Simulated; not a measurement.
The input, for the program:

```yaml
crystal:
  periodic: [false, false, false]
  atoms:
    - {symbol: O, position_ang: [0.000000, 0.000000, 0.487924]}
    - {symbol: Mg, position_ang: [0.000000, 0.000000, -2.666723]}
    - {symbol: H, position_ang: [0.000000, 0.000000, 2.178799]}
basis:
  gaussian: {orbitals: 6-31G}
magnetization: {spin_polarized: true, initial_magnetization: 1}
correlation: {method: ccsdt, electrons: all}
```

```sh
$ dft run in.yaml --threads 1 --pin off --events-out ev --progress --plain --max-ram 2393MiB
```

(1) Roughly how long does this take on 1 thread of Arm Neoverse V1, shared host, and how much host memory?

```
427 factors; integrals over basis functions are off by at most 1.0e-7 eV
mean field evaluation 1: about -7467.7742 eV, gradient 3.8e1 eV
mean field evaluation 2: about -7467.7756 eV, gradient 3.8e1 eV
mean field evaluation 4: about -7473.1577 eV, gradient 2.1e1 eV
mean field evaluation 8: about -7476.2068 eV, gradient 1.3e0 eV
mean field evaluation 16: about -7476.9987 eV, gradient 7.9e-4 eV
mean field evaluation 32: about -7479.7779 eV, gradient 1.1e-2 eV
mean field evaluation 64: about -7476.1281 eV, gradient 2.4e-1 eV
mean field evaluation 96: about -7478.5526 eV, gradient 1.2e0 eV
mean field evaluation 128: about -7476.9864 eV, gradient 3.8e-2 eV
mean field evaluation 160: about -7479.7779 eV, gradient 2.2e-3 eV
...
cycle  24  -3.49516561 eV  change   -1.4e-5 eV  update   3.0e-5
cycle  25  -3.49518258 eV  change   -1.7e-5 eV  update   2.5e-5
cycle  26  -3.49519893 eV  change   -1.6e-5 eV  update   1.1e-5
cycle  27  -3.49521033 eV  change   -1.1e-5 eV  update   9.4e-6
cycle  28  -3.49521556 eV  change   -5.2e-6 eV  update   4.8e-6
cycle  29  -3.49521908 eV  change   -3.5e-6 eV  update   4.2e-6
cycle  30  -3.49522087 eV  change   -1.8e-6 eV  update   2.8e-6
cycle  31  -3.49522237 eV  change   -1.5e-6 eV  update   1.2e-6
cycle  32  -3.49522395 eV  change   -1.6e-6 eV  update   7.6e-7
cycle  33  -3.49522490 eV  change   -9.5e-7 eV  update   5.9e-7
Total energy: -7483.27312405 eV, -275.0052149643 hartree
```

Answers

(1) 19 s wall and 0.17 GiB.
